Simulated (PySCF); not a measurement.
# C5H5F: core binding energies at several levels of theory, part 2 of 4

PySCF 2.14.0. Atoms count from 0.

### Step 5. X-ray photoelectron lines: PBE0, X2C

Job settings and geometry (Å):

```
{"job": {"kind": "xps", "xc": "PBE0"}, "charge": 0, "multiplicity": 1}
C      2.521092     0.452604     0.165559
C      1.613100    -0.327044    -0.439301
C      0.205376    -0.212914    -0.278208
C     -1.001693    -0.141685    -0.155865
C     -2.445388    -0.039013    -0.002139
F     -3.108743    -1.033603    -0.672053
H      2.223595     1.253939     0.846827
H      3.588423     0.303238    -0.009551
H      1.949237    -1.121738    -1.116006
H     -2.713341    -0.097257     1.067826
H     -2.793827     0.937710    -0.382734
```

With the program's defaults for keys left out, this is: delta-SCF UKS PBE0, pcX-2 on the ionised atom, pcseg-1 elsewhere, spin-free X2C.

Output:

```text
ground state, core basis on atom 0 (C), 140 functions
  cycle   1  E = -293.01885531  |g| = 4.75e-01
  cycle   2  E = -292.99420026  |g| = 6.19e-01
  cycle   3  E = -293.06206125  |g| = 1.09e-01
  cycle   4  E = -293.06408934  |g| = 6.06e-02
  cycle   5  E = -293.06495010  |g| = 1.64e-02
  cycle   6  E = -293.06501439  |g| = 3.68e-03
  cycle   7  E = -293.06501847  |g| = 1.75e-03
  cycle   8  E = -293.06501899  |g| = 2.17e-04
  E(ground) = -293.06517983 Eh
hole in C 1s of atom 0
  cycle   1  E = -281.82538828  |g| = 1.51e+00
  cycle   2  E = -281.01853152  |g| = 1.83e+00
  cycle   3  E = -282.26496844  |g| = 4.98e-01
  cycle   4  E = -282.30844595  |g| = 4.18e-01
  cycle   5  E = -282.40218979  |g| = 1.02e-01
  cycle   6  E = -282.40700073  |g| = 2.61e-02
  cycle   7  E = -282.40739334  |g| = 6.75e-03
  cycle   8  E = -282.40743615  |g| = 3.20e-03
  cycle   9  E = -282.40745894  |g| = 1.88e-03
  cycle  10  E = -282.40747185  |g| = 1.19e-03
  cycle  11  E = -282.40747490  |g| = 4.21e-04
  E(ion) = -282.40765709 Eh   <S^2> = 0.7838   hole on atom = 1.000   binding energy = 290.006 eV
ground state, core basis on atom 1 (C), 140 functions
  cycle   1  E = -293.06616496  |g| = 6.01e-02
  cycle   2  E = -293.06594871  |g| = 3.51e-02
  cycle   3  E = -293.06590445  |g| = 3.76e-02
  cycle   4  E = -293.06625391  |g| = 6.47e-03
  cycle   5  E = -293.06626449  |g| = 6.42e-04
  cycle   6  E = -293.06626455  |g| = 1.04e-04
  E(ground) = -293.06642396 Eh
hole in C 1s of atom 1
  cycle   1  E = -281.80809870  |g| = 1.52e+00
  cycle   2  E = -281.15656871  |g| = 1.77e+00
  cycle   3  E = -282.23160969  |g| = 5.28e-01
  cycle   4  E = -282.29407830  |g| = 3.87e-01
  cycle   5  E = -282.36834931  |g| = 6.77e-02
  cycle   6  E = -282.37015471  |g| = 2.67e-02
  cycle   7  E = -282.37058057  |g| = 8.26e-03
  cycle   8  E = -282.37067947  |g| = 4.44e-03
  cycle   9  E = -282.37077956  |g| = 3.08e-03
  cycle  10  E = -282.37084246  |g| = 2.39e-03
  cycle  11  E = -282.37086292  |g| = 7.99e-04
  cycle  12  E = -282.37086519  |g| = 3.91e-04
  E(ion) = -282.37107005 Eh   <S^2> = 0.8039   hole on atom = 1.000   binding energy = 291.035 eV
ground state, core basis on atom 2 (C), 140 functions
  cycle   1  E = -293.06932977  |g| = 6.07e-02
  cycle   2  E = -293.06928164  |g| = 2.43e-02
  cycle   3  E = -293.06923119  |g| = 2.81e-02
  cycle   4  E = -293.06940251  |g| = 8.27e-03
  cycle   5  E = -293.06942091  |g| = 3.64e-04
  E(ground) = -293.06962655 Eh
hole in C 1s of atom 2
  cycle   1  E = -281.83008335  |g| = 1.52e+00
  cycle   2  E = -280.99594422  |g| = 1.90e+00
  cycle   3  E = -282.34201543  |g| = 5.34e-01
  cycle   4  E = -282.38582588  |g| = 1.78e-01
  cycle   5  E = -282.39138875  |g| = 1.17e-01
  cycle   6  E = -282.39671062  |g| = 3.07e-02
  cycle   7  E = -282.39711062  |g| = 1.45e-02
  cycle   8  E = -282.39725021  |g| = 8.12e-03
  cycle   9  E = -282.39731006  |g| = 4.45e-03
  cycle  10  E = -282.39737501  |g| = 3.02e-03
  cycle  11  E = -282.39740743  |g| = 1.73e-03
  cycle  12  E = -282.39741239  |g| = 5.12e-04
  cycle  13  E = -282.39741365  |g| = 3.38e-04
  E(ion) = -282.39765124 Eh   <S^2> = 0.8062   hole on atom = 1.000   binding energy = 290.399 eV
ground state, core basis on atom 3 (C), 140 functions
  cycle   1  E = -293.06953917  |g| = 6.37e-02
  cycle   2  E = -293.06879799  |g| = 6.08e-02
  cycle   3  E = -293.06924179  |g| = 4.37e-02
  cycle   4  E = -293.06972163  |g| = 1.09e-03
  cycle   5  E = -293.06972116  |g| = 2.90e-04
  E(ground) = -293.06993264 Eh
hole in C 1s of atom 3
  cycle   1  E = -281.83452584  |g| = 1.52e+00
  cycle   2  E = -280.78706508  |g| = 1.99e+00
  cycle   3  E = -282.25282078  |g| = 5.57e-01
  cycle   4  E = -282.37367219  |g| = 2.68e-01
  cycle   5  E = -282.40786270  |g| = 6.55e-02
  cycle   6  E = -282.40994476  |g| = 2.64e-02
  cycle   7  E = -282.41031687  |g| = 9.31e-03
  cycle   8  E = -282.41041687  |g| = 5.81e-03
  cycle   9  E = -282.41048931  |g| = 3.09e-03
  cycle  10  E = -282.41053802  |g| = 1.46e-03
  cycle  11  E = -282.41054211  |g| = 5.34e-04
  cycle  12  E = -282.41054268  |g| = 3.53e-04
  E(ion) = -282.41076792 Eh   <S^2> = 0.8031   hole on atom = 1.000   binding energy = 290.051 eV
ground state, core basis on atom 4 (C), 140 functions
  cycle   1  E = -293.06862582  |g| = 6.16e-02
  cycle   2  E = -293.06856926  |g| = 3.01e-02
  cycle   3  E = -293.06861787  |g| = 2.50e-02
  cycle   4  E = -293.06873068  |g| = 7.66e-03
  cycle   5  E = -293.06874506  |g| = 1.08e-03
  cycle   6  E = -293.06874554  |g| = 1.20e-04
  E(ground) = -293.06878110 Eh
hole in C 1s of atom 4
  cycle   1  E = -281.74273228  |g| = 1.51e+00
  cycle   2  E = -278.98201242  |g| = 2.43e+00
  cycle   3  E = -281.76152066  |g| = 9.93e-01
  cycle   4  E = -282.21800444  |g| = 4.05e-01
  cycle   5  E = -282.26874230  |g| = 1.77e-01
  cycle   6  E = -282.28148031  |g| = 9.98e-02
  cycle   7  E = -282.28549378  |g| = 1.58e-02
  cycle   8  E = -282.28559555  |g| = 5.57e-03
  cycle   9  E = -282.28561091  |g| = 2.72e-03
  cycle  10  E = -282.28561666  |g| = 1.16e-03
  cycle  11  E = -282.28561886  |g| = 6.82e-04
  cycle  12  E = -282.28561872  |g| = 2.66e-04
  E(ion) = -282.28563160 Eh   <S^2> = 0.7645   hole on atom = 1.000   binding energy = 293.424 eV
ground state, core basis on atom 5 (F), 140 functions
  cycle   1  E = -293.11578853  |g| = 1.10e-01
  cycle   2  E = -293.11561807  |g| = 4.85e-02
  cycle   3  E = -293.11561883  |g| = 4.82e-02
  cycle   4  E = -293.11594925  |g| = 6.89e-03
  cycle   5  E = -293.11596125  |g| = 8.21e-04
  cycle   6  E = -293.11596156  |g| = 2.07e-04
  E(ground) = -293.11616950 Eh
hole in F 1s of atom 5
  cycle   1  E = -266.79557335  |g| = 2.59e+00
  cycle   2  E = -265.50239881  |g| = 2.46e+00
  cycle   3  E = -266.86267272  |g| = 1.16e+00
  cycle   4  E = -267.55878861  |g| = 5.54e-01
  cycle   5  E = -267.66409404  |g| = 2.63e-01
  cycle   6  E = -267.69842454  |g| = 6.49e-02
  cycle   7  E = -267.69988782  |g| = 2.76e-02
  cycle   8  E = -267.70031249  |g| = 4.56e-03
  cycle   9  E = -267.70032300  |g| = 1.86e-03
  cycle  10  E = -267.70032554  |g| = 4.81e-04
  E(ion) = -267.70043837 Eh   <S^2> = 0.7561   hole on atom = 1.000   binding energy = 691.597 eV
```

Wall time 31 s (1 thread of Arm Neoverse V2, shared host); peak memory 0.51 GiB.

The holes in one table. −ε is the ground-state orbital energy:

| hole | stands for | environment | ΔSCF (eV) | −ε (eV) | ⟨S²⟩ |
| --- | --- | --- | --- | --- | --- |
| C1s on C0 | C0 | terminal =CH2 carbon | 290.01 | 278.9 | 0.784 |
| C1s on C1 | C1 | alkene CH | 291.04 | 279.4 | 0.804 |
| C1s on C2 | C2 | alkyne carbon | 290.40 | 278.9 | 0.806 |
| C1s on C3 | C3 | alkyne carbon | 290.05 | 278.7 | 0.803 |
| C1s on C4 | C4 | propargylic sp3 CH2 bonded to F | 293.42 | 281.2 | 0.764 |
| F1s on F5 | F5 | fluorine on an sp3 carbon | 691.60 | 674.4 | 0.756 |

### Step 6. Core-electron binding energies: PBE, X2C

Settings changed since step 5:

```diff
@@ -1,2 +1,2 @@
-{"job": {"kind": "xps", "xc": "PBE0"}, "charge": 0, "multiplicity": 1}
+{"job": {"kind": "xps", "xc": "PBE"}, "charge": 0, "multiplicity": 1}
 C      2.521092     0.452604     0.165559
```

Level: delta-SCF UKS PBE, pcX-2 on the ionised atom, pcseg-1 elsewhere, spin-free X2C.

Output:

```text
ground state, core basis on atom 0 (C), 140 functions
  cycle   1  E = -292.98966993  |g| = 5.36e-01
  cycle   2  E = -292.90427288  |g| = 8.47e-01
  cycle   3  E = -293.03670743  |g| = 2.61e-01
  cycle   4  E = -293.05301860  |g| = 1.01e-01
  cycle   5  E = -293.05541301  |g| = 3.01e-02
  cycle   6  E = -293.05561020  |g| = 9.73e-03
  cycle   7  E = -293.05563104  |g| = 4.80e-03
  cycle   8  E = -293.05563632  |g| = 7.12e-04
  cycle   9  E = -293.05563569  |g| = 1.61e-04
  E(ground) = -293.05584884 Eh
hole in C 1s of atom 0
  cycle   1  E = -281.83242531  |g| = 1.52e+00
  cycle   2  E = -279.94946905  |g| = 2.31e+00
  cycle   3  E = -282.02518254  |g| = 8.20e-01
  cycle   4  E = -282.12777277  |g| = 7.29e-01
  cycle   5  E = -282.39007611  |g| = 2.37e-01
  cycle   6  E = -282.41147868  |g| = 8.83e-02
  cycle   7  E = -282.41429767  |g| = 3.08e-02
  cycle   8  E = -282.41478310  |g| = 7.06e-03
  cycle   9  E = -282.41480941  |g| = 2.78e-03
  cycle  10  E = -282.41481342  |g| = 6.03e-04
  cycle  11  E = -282.41481386  |g| = 2.94e-04
  E(ion) = -282.41504969 Eh   <S^2> = 0.7717   hole on atom = 1.000   binding energy = 289.551 eV
ground state, core basis on atom 1 (C), 140 functions
  cycle   1  E = -293.05637752  |g| = 7.47e-02
  cycle   2  E = -293.05550755  |g| = 6.15e-02
  cycle   3  E = -293.05498003  |g| = 7.58e-02
  cycle   4  E = -293.05646720  |g| = 1.45e-02
  cycle   5  E = -293.05651581  |g| = 3.76e-03
  cycle   6  E = -293.05651955  |g| = 3.70e-04
  E(ground) = -293.05672594 Eh
hole in C 1s of atom 1
  cycle   1  E = -281.81386448  |g| = 1.53e+00
  cycle   2  E = -278.10780645  |g| = 2.80e+00
  cycle   3  E = -281.47796101  |g| = 1.26e+00
  cycle   4  E = -282.23529496  |g| = 5.49e-01
  cycle   5  E = -282.29219530  |g| = 4.40e-01
  cycle   6  E = -282.36659498  |g| = 1.43e-01
  cycle   7  E = -282.37671400  |g| = 4.32e-02
  cycle   8  E = -282.37738597  |g| = 2.61e-02
  cycle   9  E = -282.37780869  |g| = 6.43e-03
  cycle  10  E = -282.37783812  |g| = 1.55e-03
  cycle  11  E = -282.37784164  |g| = 9.64e-04
  cycle  12  E = -282.37784394  |g| = 5.72e-04
  cycle  13  E = -282.37784445  |g| = 2.05e-04
  E(ion) = -282.37810980 Eh   <S^2> = 0.7746   hole on atom = 1.000   binding energy = 290.580 eV
ground state, core basis on atom 2 (C), 140 functions
  cycle   1  E = -293.05934071  |g| = 7.52e-02
  cycle   2  E = -293.05883312  |g| = 5.01e-02
  cycle   3  E = -293.05772197  |g| = 8.22e-02
  cycle   4  E = -293.05936377  |g| = 1.88e-02
  cycle   5  E = -293.05946058  |g| = 1.41e-03
  cycle   6  E = -293.05946036  |g| = 5.19e-04
  cycle   7  E = -293.05946188  |g| = 2.23e-04
  E(ground) = -293.05972582 Eh
hole in C 1s of atom 2
  cycle   1  E = -281.83574696  |g| = 1.53e+00
  cycle   2  E = -279.60235482  |g| = 2.60e+00
  cycle   3  E = -282.17723291  |g| = 7.16e-01
  cycle   4  E = -282.31561252  |g| = 4.59e-01
  cycle   5  E = -282.38789330  |g| = 1.79e-01
  cycle   6  E = -282.40218889  |g| = 6.58e-02
  cycle   7  E = -282.40432422  |g| = 3.30e-02
  cycle   8  E = -282.40486845  |g| = 1.33e-02
  cycle   9  E = -282.40493840  |g| = 5.14e-03
  cycle  10  E = -282.40495392  |g| = 1.22e-03
  cycle  11  E = -282.40495824  |g| = 7.12e-04
  cycle  12  E = -282.40495891  |g| = 2.92e-04
  E(ion) = -282.40526185 Eh   <S^2> = 0.7796   hole on atom = 1.000   binding energy = 289.923 eV
ground state, core basis on atom 3 (C), 140 functions
  cycle   1  E = -293.05939990  |g| = 7.90e-02
  cycle   2  E = -293.05663367  |g| = 1.08e-01
  cycle   3  E = -293.05792859  |g| = 8.09e-02
  cycle   4  E = -293.05965411  |g| = 5.09e-03
  cycle   5  E = -293.05966087  |g| = 1.17e-03
  cycle   6  E = -293.05966098  |g| = 6.78e-04
  cycle   7  E = -293.05966149  |g| = 2.31e-04
  E(ground) = -293.05992988 Eh
hole in C 1s of atom 3
  cycle   1  E = -281.83988910  |g| = 1.53e+00
  cycle   2  E = -279.64898094  |g| = 2.52e+00
  cycle   3  E = -282.12511167  |g| = 7.23e-01
  cycle   4  E = -282.27328153  |g| = 4.92e-01
  cycle   5  E = -282.39879115  |g| = 1.82e-01
  cycle   6  E = -282.41207599  |g| = 8.74e-02
  cycle   7  E = -282.41581857  |g| = 3.56e-02
  cycle   8  E = -282.41639805  |g| = 1.44e-02
  cycle   9  E = -282.41649256  |g| = 3.16e-03
  cycle  10  E = -282.41649806  |g| = 1.63e-03
  cycle  11  E = -282.41650044  |g| = 8.17e-04
  cycle  12  E = -282.41650068  |g| = 3.54e-04
  E(ion) = -282.41679240 Eh   <S^2> = 0.7805   hole on atom = 1.000   binding energy = 289.615 eV
ground state, core basis on atom 4 (C), 140 functions
  cycle   1  E = -293.05899483  |g| = 7.71e-02
  cycle   2  E = -293.05861204  |g| = 5.54e-02
  cycle   3  E = -293.05873380  |g| = 4.78e-02
  cycle   4  E = -293.05906466  |g| = 1.90e-02
  cycle   5  E = -293.05915862  |g| = 3.00e-03
  cycle   6  E = -293.05916071  |g| = 3.73e-04
  E(ground) = -293.05920868 Eh
hole in C 1s of atom 4
  cycle   1  E = -281.75013121  |g| = 1.52e+00
  cycle   2  E = -277.85087451  |g| = 2.92e+00
  cycle   3  E = -277.93547391  |g| = 2.36e+00
  cycle   4  E = -282.20578108  |g| = 5.11e-01
  cycle   5  E = -282.22931585  |g| = 3.76e-01
  cycle   6  E = -282.27086648  |g| = 2.30e-01
  cycle   7  E = -282.29542459  |g| = 4.36e-02
  cycle   8  E = -282.29620918  |g| = 1.82e-02
  cycle   9  E = -282.29636555  |g| = 4.79e-03
  cycle  10  E = -282.29637724  |g| = 2.40e-03
  cycle  11  E = -282.29637829  |g| = 1.50e-03
  cycle  12  E = -282.29638059  |g| = 2.79e-04
  E(ion) = -282.29640175 Eh   <S^2> = 0.7615   hole on atom = 1.000   binding energy = 292.871 eV
ground state, core basis on atom 5 (F), 140 functions
  cycle   1  E = -293.10597412  |g| = 1.39e-01
  cycle   2  E = -293.10526301  |g| = 8.08e-02
  cycle   3  E = -293.10499537  |g| = 9.15e-02
  cycle   4  E = -293.10616912  |g| = 1.39e-02
  cycle   5  E = -293.10622173  |g| = 1.63e-03
  cycle   6  E = -293.10622270  |g| = 6.95e-04
  cycle   7  E = -293.10622388  |g| = 2.85e-04
  E(ground) = -293.10649314 Eh
hole in F 1s of atom 5
  cycle   1  E = -266.79244791  |g| = 2.61e+00
  cycle   2  E = -264.90160610  |g| = 2.79e+00
  cycle   3  E = -265.04634530  |g| = 1.95e+00
  cycle   4  E = -267.49610387  |g| = 6.41e-01
  cycle   5  E = -267.45036118  |g| = 6.68e-01
  cycle   6  E = -267.69357699  |g| = 1.25e-01
  cycle   7  E = -267.69872403  |g| = 6.53e-02
  cycle   8  E = -267.70059318  |g| = 3.18e-02
  cycle   9  E = -267.70106409  |g| = 1.48e-02
  cycle  10  E = -267.70118620  |g| = 1.60e-03
  cycle  11  E = -267.70118787  |g| = 2.83e-04
  E(ion) = -267.70134144 Eh   <S^2> = 0.7550   hole on atom = 1.000   binding energy = 691.309 eV
```

It took 16 s on 1 thread of Arm Neoverse V2, shared host; peak memory 0.51 GiB.

Binding energies by hole, beside the orbital energy of the ground state; the difference holds orbital relaxation and, for a density functional, its self-interaction error:

| hole | stands for | environment | ΔSCF (eV) | −ε (eV) | ⟨S²⟩ |
| --- | --- | --- | --- | --- | --- |
| C1s on C0 | C0 | terminal =CH2 carbon | 289.55 | 269.5 | 0.772 |
| C1s on C1 | C1 | alkene CH | 290.58 | 270.0 | 0.775 |
| C1s on C2 | C2 | alkyne carbon | 289.92 | 269.5 | 0.780 |
| C1s on C3 | C3 | alkyne carbon | 289.61 | 269.4 | 0.780 |
| C1s on C4 | C4 | propargylic sp3 CH2 bonded to F | 292.87 | 271.9 | 0.761 |
| F1s on F5 | F5 | fluorine on an sp3 carbon | 691.31 | 660.4 | 0.755 |

[end of part 2 of 4]
